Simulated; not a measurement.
Ideal-gas functions of C$_{2}$H$_{4}$FNS, SMILES `NC(=S)CF` at 500 K and 1 bar, from a frequency run at PBE0-D4/def2-TZVP.

Molar mass 93.13 g/mol, point group Cs (symmetry number 1), electronic degeneracy 1, moments of inertia 56.068, 203.699, 256.572 u Å². Harmonic wavenumbers (cm⁻¹, unscaled): 92, 273, 368, 449, 482, 497, 658, 834, 978, 1009, 1065, 1251, 1304, 1398, 1443, 1470, 1632, 3091, 3147, 3586, 3722.

Use S(trans) = R[1.5 ln M + 2.5 ln T − 1.1517]; rotational temperatures θ = 24.2544 K / I; S(rot) = R[ln(√π/σ · √(T³/θAθBθC)) + 1.5]; for each mode x = 1.438777 ν̃/T, S = R[x/(eˣ − 1) − ln(1 − e⁻ˣ)] and H = RT x/(eˣ − 1); 1 cm⁻¹ = 0.0119627 kJ/mol; R = 8.31446 J/(mol·K).

By hand: the entropy, in J/(mol·K).

Translation 176.1. Rotation: θ = 0.4326, 0.1191, 0.0945 K, giving 116.9. Vibration, mode by mode: 19.39, 10.53, 8.22, 6.74, 6.23, 6.01, 4.15, 2.78, 2.01, 1.87, 1.64, 1.07, 0.95, 0.76, 0.68, 0.64, 0.44, 0.01, 0.01, 0.00, 0.00, in all 74.1. Electronic 0.0. Sum 367.1 J/(mol·K).

By hand: H − E and G − E in kJ/mol, counted from the electronic energy.

Zero-point energy ½ × 28749 × 0.0119627 = 172.0; thermal vibration 20.8; translation, rotation and pV give 4 RT = 16.6. H − E = 209.4 kJ/mol, and G − E = 209.4 − 500 × 367.1/1000 = 25.8 kJ/mol.

Vibration gives 20 % of the entropy, 19.4 J/(mol·K) of it from the mode under 150 cm⁻¹: soft modes count most, and the harmonic formula is weakest for them. The sum counts one conformer and one mirror image; others add a mixing term.

Wall times of runs on this molecule (9 atoms): PBE0-D4/def2-TZVP relaxation, 32 s; PBE0-D4/def2-TZVP vibrational analysis, 3 min. They ran on 2 threads of Arm Neoverse V1. The hosts were shared, so the times are rough. The program was a development build.
